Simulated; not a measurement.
`Nc1ncco1` + H₂ → `c1cocn1` + NH₃  (hydrogenolysis of a C–N bond)

Calculated with an electronic-structure code (gas phase, PBE0-D4/def2-TZVP geometries, no zero-point term in ΔE). CBS: MP2 limit from def2 TZ/QZ plus the TZ coupled-cluster correction, frozen cores. This one scheme is used for every species. Functionals use def2-TZVPP. B3LYP here is the variant with VWN-RPA as its local correlation; programs differ in this. One conformer a species, not always the lowest.

`Nc1ncco1`:

Cartesian coordinates in Å:
```
N 1.297 -1.360 0.595
C 0.364 -0.480 0.136
N -0.659 -0.727 -0.613
C -1.207 0.526 -0.837
C -0.483 1.460 -0.200
O 0.551 0.814 0.440
H 1.761 -1.098 1.449
H 0.999 -2.320 0.555
H -2.091 0.658 -1.440
H -0.531 2.528 -0.085
```

H₂:

Z-matrix (Å, degrees):
```
H
H 1 0.746
```

`c1cocn1`:

Z-matrix (Å, degrees):
```
C
N 1 1.382
C 1 1.348 2 109.0
H 1 1.078 2 122.1 3 -180.0
C 2 1.285 1 104.2 3 0.0
O 3 1.358 1 107.9 2 -0.0
H 3 1.076 1 135.2 2 -180.0
H 5 1.079 2 128.4 1 -180.0
```

NH₃:

Cartesian coordinates in Å:
```
N -0.051 0.092 0.262
H 0.447 -0.790 0.263
H -0.907 -0.051 -0.261
H 0.511 0.749 -0.264
```

Q: Is it downhill or uphill in electronic energy at CCSD(T)/CBS, and by how much? (An estimate is asked.)

A: the program gave: Downhill: ΔE = -11.7 kcal/mol.

Q: What do these levels give: r2SCAN-D4, PBE0-D4, B3LYP-D4, ωB97X-V, B2PLYP, PBE, r2SCAN, MP2/def2-TZVPP, SCS-MP2/def2-TZVPP, SCS-MP2/def2-QZVPP, HF/CBS(def2), MP2/CBS(def2)? (Best estimate.)

A: the program gave: r2SCAN-D4 -8.4, PBE0-D4 -8.9, B3LYP-D4 -9.4, ωB97X-V -9.4, B2PLYP -11.3, PBE -9.6, r2SCAN -8.7, MP2/def2-TZVPP -11.4, SCS-MP2/def2-TZVPP -11.8, SCS-MP2/def2-QZVPP -11.9, HF/CBS(def2) -11.7, MP2/CBS(def2) -11.4 kcal/mol.

Largest T1 diagnostic among the species: 0.014.

The D4 term adds +1.8 kcal/mol with B3LYP and +1.0 kcal/mol with PBE0; it sums over pairs of atoms, weighted by their polarisabilities, and B3LYP, whose exchange is more repulsive, gets the larger term.

Wall times of runs on species here (2 to 10 atoms): PBE0-D4/def2-TZVPP single point (4 runs), 0.05 to 2.9 s each on 2 to 4 threads; wB97X-V/def2-TZVPP single point (4 runs), 0.15 to 8 s each on 2 to 4 threads; PBE0-D4/def2-TZVP vibrational analysis (3 runs), 0.15 s to 1.9 min each on 2 threads; CCSD(T)/def2-TZVPP single point (4 runs), 0.1 s to 3.1 min each on 2 to 4 threads. They ran on AMD EPYC 7R13 or Arm Neoverse V1 (where recorded). Some hosts were shared with other jobs. The program was a development build.
